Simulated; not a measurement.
**Molecular dynamics of H₉NSi₂**

Input:

```yaml
crystal:
  periodic: [false, false, false]
  atoms:
    - { symbol: Si, position_ang: [-0.408212, 0.16075, 0.092638] }
    - { symbol: Si, position_ang: [-0.046944, -0.152098, 2.656632] }
    - { symbol: H, position_ang: [-1.013182, -0.676992, 3.671328] }
    - { symbol: H, position_ang: [1.116563, -1.078411, 2.575068] }
    - { symbol: H, position_ang: [0.420828, 1.187841, 3.111277] }
    - { symbol: H, position_ang: [1.07104, 0.501852, 0.186409] }
    - { symbol: "N", position_ang: [-0.825772, 1.48537, -0.907497] }
    - { symbol: H, position_ang: [-1.763024, 1.695584, -1.227765] }
    - { symbol: H, position_ang: [-0.12862, 2.171474, -1.173224] }
    - { symbol: H, position_ang: [-0.467426, -1.295977, -0.204436] }
    - { symbol: H, position_ang: [-2.075356, 0.081922, 0.485384] }
    - { symbol: H, position_ang: [-1.396193, 0.048187, 1.392287] }
basis:
  gaussian: { orbitals: "6-31G*" }
hamiltonian:
  xc: r2scan
  dispersion: d4
md:
  timestep: 0.5
  n_steps: 200
  ensemble: nve
  temperature: 300.0
  initial_velocities: maxwell_boltzmann
  seed: 2219
```

Command:

```bash
$ dft run input.yaml --threads 1 --pin off --max-ram 2048MiB --backend cpu --events-out ev --progress --plain --runs-dir out
```

It starts at the highest image of a converged band. Of that band: Neighbouring images differ by up to 2.3 eV, so the band resolves the path poorly. A vibrational analysis at the climbing image gives one clearly imaginary mode, 1370i cm⁻¹: a first-order saddle point.

Output, in part (step lines, the closing report, with atoms numbered from 0):

```
md step     0: t =     0.00 fs  T =   300.0 K  F+E_penalty+E_count = -17385.30334665 eV  E_kin = 0.387780 eV  conserved = -17384.91556666 eV  (26 SCF iters)
md step     1: t =     0.50 fs  T =   295.3 K  F+E_penalty+E_count = -17385.29722856 eV  E_kin = 0.381736 eV  conserved = -17384.91549215 eV  (28 SCF iters)
md step     2: t =     1.00 fs  T =   282.4 K  F+E_penalty+E_count = -17385.28032658 eV  E_kin = 0.365092 eV  conserved = -17384.91523475 eV  (28 SCF iters)
md step     3: t =     1.50 fs  T =   264.5 K  F+E_penalty+E_count = -17385.25674347 eV  E_kin = 0.341856 eV  conserved = -17384.91488740 eV  (28 SCF iters)
md step     4: t =     2.00 fs  T =   245.5 K  F+E_penalty+E_count = -17385.23192737 eV  E_kin = 0.317333 eV  conserved = -17384.91459426 eV  (28 SCF iters)
md step     5: t =     2.50 fs  T =   229.0 K  F+E_penalty+E_count = -17385.21046742 eV  E_kin = 0.295998 eV  conserved = -17384.91446960 eV  (28 SCF iters)
md step     6: t =     3.00 fs  T =   216.5 K  F+E_penalty+E_count = -17385.19436464 eV  E_kin = 0.279838 eV  conserved = -17384.91452689 eV  (28 SCF iters)
md step     7: t =     3.50 fs  T =   207.4 K  F+E_penalty+E_count = -17385.18281542 eV  E_kin = 0.268136 eV  conserved = -17384.91467952 eV  (28 SCF iters)
[... lines left out ...]
Total energy: -17386.99337027 eV, -638.9602210301 hartree
Atom 0 at    -0.003772    -0.146342    -0.041281 Å, force    -0.253611    -0.757439     1.322899 eV/Å
Atom 1 at     0.090168     0.002594     2.446297 Å, force     0.920983     0.233620    -0.586040 eV/Å
Atom 2 at     0.867430    -0.727686     3.518300 Å, force    -0.103521    -0.321074    -0.502143 eV/Å
Atom 3 at     0.947051     1.276995     2.385129 Å, force    -0.615883    -0.126682     0.191146 eV/Å
Atom 4 at    -1.233434     0.217505     3.103949 Å, force    -0.057093     0.261653    -0.259356 eV/Å
Atom 5 at     1.393508    -0.447906    -0.550398 Å, force    -0.418242     0.321559     0.020176 eV/Å
Atom 6 at    -0.614763     1.446999    -0.286502 Å, force     0.908170     0.261851     0.230325 eV/Å
Atom 7 at    -1.536166     1.821171    -0.547592 Å, force     0.881320    -0.337983     0.379335 eV/Å
Atom 8 at    -0.002276     2.015619     0.322077 Å, force    -1.156601     0.578550    -0.669728 eV/Å
Atom 9 at    -0.929295    -1.159509    -0.591101 Å, force    -0.105571    -0.114049    -0.126630 eV/Å
Atom 10 at   -11.148303     2.474030     0.887933 Å, force     1.635540    -1.622877     1.111215 eV/Å
Atom 11 at   -10.614834     1.944639     1.250437 Å, force    -1.635491     1.622871    -1.111198 eV/Å
Dipole moment:    -0.202284     0.159606    -0.203617 e Å
```

The steps, from the saved trajectory:

```tsv
time (fs)	T (K)	potential energy less start (eV)	conserved less start (meV/atom)
0	300	0.000	0.00
3	216	0.109	0.09
6	173	0.165	0.08
9	190	0.143	0.04
12	182	0.154	0.12
15	339	-0.048	0.11
18	674	-0.485	-0.13
21	1119	-1.061	-0.22
24	1439	-1.472	0.08
27	1627	-1.715	0.03
30	1744	-1.867	-0.07
33	1740	-1.863	-0.16
36	1677	-1.780	-0.05
39	1745	-1.867	0.15
42	1831	-1.981	-0.15
45	1826	-1.975	-0.15
48	1738	-1.860	-0.10
51	1572	-1.644	0.03
54	1509	-1.561	0.20
57	1672	-1.776	-0.21
60	1819	-1.966	-0.22
63	1852	-2.006	-0.04
66	1827	-1.973	0.09
69	1770	-1.899	0.17
72	1803	-1.946	-0.22
75	1852	-2.009	-0.26
78	1782	-1.916	0.00
81	1717	-1.829	0.20
84	1740	-1.860	0.13
87	1800	-1.942	-0.27
90	1807	-1.951	-0.26
93	1747	-1.871	0.00
96	1652	-1.745	0.27
99	1622	-1.708	0.14
```

The run went to its last step. The conserved energy stayed within 0.37 meV per atom of its start (net change 0.16 meV per atom), so the integration is sound. The kinetic energy rose, since the run started high on the potential surface and went downhill. It ends in pieces (H2 + H7NSi2), so much of that is their flight and rotation, not heat. A run of 0.1 ps of so small a system gives no equilibrium averages. The orbitals stay closed-shell, which can raise the energy where a bond breaks towards radicals; this wasn't checked here.

Between its relaxed ends the band would form Si1–H11, Si2–H12 and break Si1–Si2, H11–H12. These pairs go: Si1–H11 1.71 → 11.49 Å, Si2–H12 1.86 → 10.95 Å, Si1–Si2 2.61 → 2.49 Å, H11–H12 1.13 → 0.83 Å. In the last frame they stand as before the step (other bonds may differ from the relaxed reactants and products). Also parted: Si1–H12 1.64 → 10.89 Å. It ends as H2 + H7NSi2. Pairs count as bonded within 1.25 times the sum of covalent radii (0.12 Å more for H–H).

Last frame:

```xyz
12
Properties=species:S:1:pos:R:3
Si -0.004 -0.146 -0.041
Si 0.090 0.003 2.446
H 0.867 -0.728 3.518
H 0.947 1.277 2.385
H -1.233 0.217 3.104
H 1.393 -0.448 -0.550
N -0.615 1.447 -0.286
H -1.536 1.821 -0.548
H -0.002 2.016 0.322
H -0.929 -1.159 -0.591
H -11.148 2.474 0.888
H -10.615 1.945 1.250
```

Time of the run: 5.6 min on 1 thread of AMD EPYC 9R45 96-Core Processor (Zen 5) (shared host), peak memory 0.15 GiB.
